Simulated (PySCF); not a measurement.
Structure problem from calculated spectra and properties.

Formula: C5H10S.

* 13C NMR: chemical shifts (computed TMS as zero) by class: 44.2 (1 C), 38.5 (1 C), 33.0 (1 C), 26.3 (1 C), 23.6 (1 C) ppm [GIAO PBE0/pcSseg-1]
* Triplet: lowest triplet excitation (Tamm–Dancoff): 4.98 eV [TDA PBE0/def2-SVPD]
* NMR, other nuclei: isotropic shieldings of nuclei other than C and H, by class: 552 (1 S) ppm [GIAO PBE0/pcSseg-1]
* UV, strongest line: among the 6 lowest singlet transitions: S6 at 7.61 eV (163 nm, f = 0.039) [TDDFT PBE0/def2-SVPD]
* UV, first state: lowest singlet excitation: 5.43 eV (228 nm, f = 0.004) [TDDFT PBE0/def2-SVPD]
* Rotational structure: rotational constants A, B, C: 4.318, 2.125, 1.575 GHz [GFN2-xTB]
* Dipole: 1.75 D [PBE0/def2-SVPD]
* Polarisability: 79.4 au [PBE0/def2-SVPD]

The electronic properties come from PySCF, for the isolated species, density fitting. Levels stand in brackets. One conformer (not necessarily the lowest) at the GFN2-xTB geometry, without solvent, vibrations or thermal averaging. NMR values are class means; diastereotopic atoms form classes of their own.

Question: Give a SMILES that accounts for the data.

Answer: Numbering: `[CH3:1][C@@H:2]1[CH2:3][CH2:4][C@H:5]1[SH:6]`. Its formula, C5H10S, gives 1 degree of unsaturation: 1 ring and 0 π bonds in the structure found. 5 carbons fall into 5 classes; from least to most shielded: ring sp3 carbon bound to sulfur [C5] (44.2 ppm), four-membered-ring carbon [C2] (38.5 ppm), four-membered-ring carbon [C4] (33.0 ppm), four-membered-ring carbon [C3] (26.3 ppm), methyl carbon [C1] (23.6 ppm). The other shieldings belong to: 552 ppm, thiol sulfur [S6]. The optimised geometry has point group C1 and is an asymmetric top. Structure: `[C@@H]1([C@H](C)CC1)S`. Computed isomers that give other values at the same levels: `C[C@@H]1CCCS1` (13C chemical shifts (computed TMS as zero) by class: 50.0 (1 C), 43.1 (1 C), 38.6 (1 C), 35.9 (1 C), 24.8 (1 C) ppm); `CC(C)(C)C=S` (13C chemical shifts (computed TMS as zero) by class: 278.6 (1 C), 53.2 (1 C), 29.2 (3 C) ppm); `CCC[C@@H]1CS1` (13C chemical shifts (computed TMS as zero) by class: 44.0 (1 C), 39.0 (1 C), 28.1 (1 C), 27.6 (1 C), 16.7 (1 C) ppm). The assignments are read from this structure; whether some other isomer fits the data as well wasn't checked. The mirror image fits equally.

Conformer computed: `[CH3:1][C@@H:2]1[CH2:3][CH2:4][C@H:5]1[SH:6]`: H–S6–C5–C4 -73°.

Wall times with 16 atoms in the input: PBE0/pcSseg-1 NMR shielding (4 runs), 14 to 70 s each; TDDFT PBE0/def2-SVPD, 33 s. They ran on one thread of Arm Neoverse V1 or Intel Xeon Platinum 8488C (where recorded). This isn't a like-for-like benchmark. Some hosts were shared with other jobs, which can slow a run.
